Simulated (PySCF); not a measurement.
H3P, charge -1, doublet, at the geometry of the source list (a state made from the parent by changing its charge; the spin is typed, not shown lowest); CCSD(T)/6-311G** run with PySCF.

Input for PySCF:
```python
from pyscf import gto, scf, cc

mol = gto.Mole()
mol.atom = '''
    P     0.04010000   -0.01380000    0.57480000
    H    -0.47110000    1.06310000   -0.13430000
    H     1.13090000   -0.12590000   -0.27450000
    H    -0.69990000   -0.92340000   -0.16600000
'''
mol.basis = '6-311g**'
mol.charge = -1
mol.spin = 1
mol.verbose = 3
mol.build()

mf = scf.UHF(mol)
mf.kernel()

mycc = cc.CCSD(mf)
mycc.kernel()
et = mycc.ccsd_t()
print('E(CCSD(T)) = %.10f' % (mycc.e_tot + et))
mf.analyze()
```

**Question.** Write the output that PySCF gives for this input, abridged.

**Answer.** 
```
converged SCF energy = -342.348992233833  <S^2> = 0.7562391  2S+1 = 2.0062294
UCCSD not converged
E(UCCSD) = -342.6411164767453  E_corr = -0.2921242429121811
UCCSD(T) correction = -0.00489267015090071
E(CCSD(T)) = -342.6460091469
**** MO energy ****
                             alpha | beta                alpha | beta
MO #1   energy= -79.7110982087974  | -79.711449736082   occ= 1 | 1
MO #2   energy= -7.25150821617044  | -7.2521647364922   occ= 1 | 1
MO #3   energy= -5.14718290308512  | -5.14729921717586  occ= 1 | 1
MO #4   energy= -5.1463558056814   | -5.14618233923251  occ= 1 | 1
MO #5   energy= -5.14467416098901  | -5.14428081337338  occ= 1 | 1
MO #6   energy= -0.635450835887724 | -0.624633770491869 occ= 1 | 1
MO #7   energy= -0.311990858515474 | -0.294741209444055 occ= 1 | 1
MO #8   energy= -0.30628617645049  | -0.276852766266323 occ= 1 | 1
MO #9   energy= -0.17011801463376  | -0.143493361191297 occ= 1 | 1
MO #10  energy= 0.115743547236377  | 0.333987879683037  occ= 1 | 0
MO #11  energy= 0.326402269307068  | 0.348718874086802  occ= 0 | 0
MO #12  energy= 0.327427422067878  | 0.367223296981594  occ= 0 | 0
MO #13  energy= 0.459573075257165  | 0.463590953433345  occ= 0 | 0
MO #14  energy= 0.462788354880866  | 0.471103976510854  occ= 0 | 0
MO #15  energy= 0.463891471312459  | 0.478027777244208  occ= 0 | 0
MO #16  energy= 0.668371237839853  | 0.696249253178648  occ= 0 | 0
MO #17  energy= 0.691559319541287  | 0.718163422413264  occ= 0 | 0
MO #18  energy= 0.806959528064591  | 0.827997978350422  occ= 0 | 0

To work with the spin densities directly, `use mulliken_meta_spin()` only printing them here.

 ** Mulliken spin pop alpha/beta on meta-lowdin orthogonal AOs **
 ** Mulliken Spin Density (per atom)  **
spin density of  0 P =      0.65503
spin density of  1 H =      0.17307
spin density of  2 H =     -0.00306
spin density of  3 H =      0.17496
 ** Mulliken pop alpha/beta on meta-lowdin orthogonal AOs **
 ** Mulliken atomic charges   ( Nelec_alpha | Nelec_beta ) **
charge of  0P =     -0.51378  (     8.08441      7.42937 )
charge of  1H =     -0.21160  (     0.69234      0.51926 )
charge of  2H =     -0.06143  (     0.52918      0.53225 )
charge of  3H =     -0.21319  (     0.69407      0.51911 )

WARN: System has nonzero charge -1; the dipole moment is origin-dependent.
Location of origin: [0. 0. 0.]

Dipole moment(X, Y, Z, Debye): -1.13100,  0.19054, -4.29246
```

The run did not converge; its last values are not results.
